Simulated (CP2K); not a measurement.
# C2H8N+ (SMILES C[NH2+]C): GFN0-xTB

Aim: the energy change on altering one bond length of C2H8N+ at GFN0-xTB, from 2 runs. 

The results are computed with CP2K 2026.2.

1 further run of the same task is left out (it didn't finish).

## 1. The system as given

The species is C2H8N+ (11 atoms), meant as a singlet with charge +1. As SMILES, `C[NH2+]C`. The shape is that of a PBE0-D4/def2-TZVP optimisation.

Bond lengths: C1–N2 1.490 Å, N2–C3 1.491 Å, C1–H4 1.088 Å, C1–H5 1.088 Å, C1–H6 1.088 Å, N2–H7 1.022 Å, N2–H8 1.022 Å, C3–H9 1.088 Å, C3–H10 1.088 Å, C3–H11 1.088 Å. Some angles: C1–N2–C3 114.0°, C1–N2–H7 109.2°, C1–N2–H8 109.2°, C3–N2–H7 109.2°, C3–N2–H8 109.2°, N2–C1–H4 109.1°, N2–C1–H5 108.5°, N2–C1–H6 108.5°, N2–C3–H9 109.1°, N2–C3–H10 108.5°.

## 2. A single-point energy at GFN0-xTB

mol.inp

```
&GLOBAL
    PROJECT_NAME mol
    RUN_TYPE ENERGY
    PRINT_LEVEL MEDIUM
&END GLOBAL

&FORCE_EVAL
    METHOD Quickstep
    &DFT
        CHARGE 1
        # Quickstep
        &QS
            METHOD XTB
            EPS_DEFAULT 1.0E-10
            &XTB
                GFN_TYPE 0
                CHECK_ATOMIC_CHARGES F
            &END XTB
        &END QS
        &POISSON
            PERIODIC NONE
            POISSON_SOLVER ANALYTIC
        &END POISSON
        &SCF
            SCF_GUESS ATOMIC
            EPS_SCF 1.0E-06
            MAX_SCF 150
            ADDED_MOS 2
            &DIAGONALIZATION
                ALGORITHM STANDARD
            &END DIAGONALIZATION
            &MIXING
                METHOD DIRECT_P_MIXING
                ALPHA 0.4
            &END MIXING
            &SMEAR ON
                METHOD FERMI_DIRAC
                ELECTRONIC_TEMPERATURE [K] 300
            &END SMEAR
        &END SCF
        &PRINT
            &MOMENTS
                PERIODIC F
                REFERENCE COM
                MAX_MOMENT 1
            &END MOMENTS
            &MO ON
                ENERGIES T
                OCCUPATION_NUMBERS T
                NDIGITS 6
                &EACH
                    QS_SCF 0
                &END EACH
                ADD_LAST NUMERIC
            &END MO
            &HIRSHFELD OFF
            &END HIRSHFELD
        &END PRINT
    &END DFT
    &SUBSYS
        &CELL
            ABC 15.6 14.8 15.2
            PERIODIC NONE
        &END CELL
        &COORD
            C     -0.830200     0.405800    -0.871900
            N     -0.352800    -0.315000     0.342200
            C      1.106300    -0.159300     0.604100
            H     -1.899900     0.240400    -0.986300
            H     -0.294300     0.019500    -1.736500
            H     -0.623900     1.467000    -0.747600
            H     -0.876800     0.013700     1.155600
            H     -0.573400    -1.308600     0.251100
            H      1.367900    -0.715400     1.502500
            H      1.322400     0.898600     0.739100
            H      1.654600    -0.546600    -0.252300
        &END COORD
        &TOPOLOGY
            &CENTER_COORDINATES
            &END CENTER_COORDINATES
        &END TOPOLOGY
    &END SUBSYS
&END FORCE_EVAL
```

Command:

```bash
$ OMP_NUM_THREADS=1 cp2k.psmp mol.inp > mol.out
```

Output:

```text
CP2K| version string:                                       CP2K version 2026.2
[...]
 GLOBAL| Method name                                                        CP2K
[...]
 GLOBAL| Run type                                                         ENERGY
[...]
                             - Atoms:                                         11
[...]
                             - Spherical basis functions:                     28
[...]
 Number of electrons:                                                         20
[...]
  Fermi energy:                                                -0.20267138789272
[...]
 TB_DIPOLE| Moment [Debye]         -1.23805855      -1.10569275       1.20097650
 TB_DIPOLE| Derivative [a.u.]       0.00000000       0.00000000       0.00000000
[...]
 ENERGY| Total FORCE_EVAL ( QS ) energy [hartree]             -9.930369824592699
[...]
```

It took 0.2 s on 1 thread of Arm Neoverse V2, shared host.

## 3. The distorted shape, same level

gas.inp

```
&GLOBAL
    PROJECT_NAME gas
    RUN_TYPE ENERGY
    PRINT_LEVEL MEDIUM
&END GLOBAL
&FORCE_EVAL
    METHOD Quickstep
    &DFT
        CHARGE 1
        &QS
            METHOD XTB
            EPS_DEFAULT 1.0E-10
            &XTB
                GFN_TYPE 0
                CHECK_ATOMIC_CHARGES F
            &END XTB
        &END QS
        &POISSON
            PERIODIC NONE
            POISSON_SOLVER ANALYTIC
        &END POISSON
        # self-consistent field
        &SCF
            SCF_GUESS ATOMIC
            EPS_SCF 1.0E-06
            MAX_SCF 150
            ADDED_MOS 2
            &DIAGONALIZATION
                ALGORITHM STANDARD
            &END DIAGONALIZATION
            &MIXING
                METHOD DIRECT_P_MIXING
                ALPHA 0.4
            &END MIXING
            &SMEAR ON
                METHOD FERMI_DIRAC
                ELECTRONIC_TEMPERATURE [K] 300
            &END SMEAR
        &END SCF
        &PRINT
            &MOMENTS
                PERIODIC F
                REFERENCE COM
                MAX_MOMENT 1
            &END MOMENTS
            &MO ON
                ENERGIES T
                OCCUPATION_NUMBERS T
                NDIGITS 6
                &EACH
                    QS_SCF 0
                &END EACH
                ADD_LAST NUMERIC
            &END MO
            &HIRSHFELD OFF
            &END HIRSHFELD
        &END PRINT
    &END DFT
    # atoms, cell and kinds
    &SUBSYS
        &CELL
            ABC 15.6 14.8 15.2
            PERIODIC NONE
        &END CELL
        &COORD
            C     -0.885052     0.444545    -0.786226
            N     -0.407652    -0.276255     0.427874
            C      1.051448    -0.120555     0.689774
            H     -1.954752     0.279145    -0.900626
            H     -0.349152     0.058245    -1.650826
            H     -0.678752     1.505745    -0.661926
            H     -0.931652     0.052445     1.241274
            H     -0.628252    -1.269855     0.336774
            H      1.313048    -0.676655     1.588174
            H      1.267548     0.937345     0.824774
            H      1.654600    -0.546600    -0.252300
        &END COORD
        &TOPOLOGY
            &CENTER_COORDINATES
            &END CENTER_COORDINATES
        &END TOPOLOGY
    &END SUBSYS
&END FORCE_EVAL
```

Command:

```bash
$ OMP_NUM_THREADS=1 cp2k.psmp gas.inp > gas.out
```

Output:

```text
CP2K| version string:                                       CP2K version 2026.2
[...]
 GLOBAL| Method name                                                        CP2K
[...]
 GLOBAL| Run type                                                         ENERGY
[...]
                             - Atoms:                                         11
[...]
                             - Spherical basis functions:                     28
[...]
 Number of electrons:                                                         20
[...]
  Fermi energy:                                                -0.20273341934818
[...]
 TB_DIPOLE| Moment [Debye]         -1.35173138      -1.04577485       1.33392805
 TB_DIPOLE| Derivative [a.u.]       0.00000000       0.00000000       0.00000000
[...]
 ENERGY| Total FORCE_EVAL ( QS ) energy [hartree]             -9.925099003743167
[...]
```

Wall time 0.22 s (1 thread of Arm Neoverse V2, shared host).

## 4. What came out

At GFN0-xTB:

```
                                                          quantity         value
                                         first shape: total energy   -9.93037 Eh
                                          first shape: HOMO energy     -13.70 eV
                                          first shape: LUMO energy      -4.62 eV
                                        first shape: HOMO–LUMO gap       9.08 eV
                                    first shape: dispersion energy  -3.87 kJ/mol
                                     distorted shape: total energy   -9.92510 Eh
                                      distorted shape: HOMO energy     -13.67 eV
                                      distorted shape: LUMO energy      -4.62 eV
                                    distorted shape: HOMO–LUMO gap       9.05 eV
                                distorted shape: dispersion energy  -3.88 kJ/mol
energy change with the C3–H11 bond stretched from 1.088 to 1.197 Å      0.143 eV
```

What this shows: With the C3–H11 bond stretched from 1.088 to 1.197 Å the energy rises by 0.14 eV (3.3 kcal/mol). The first shape isn't relaxed at this level, so the change isn't measured from a minimum.
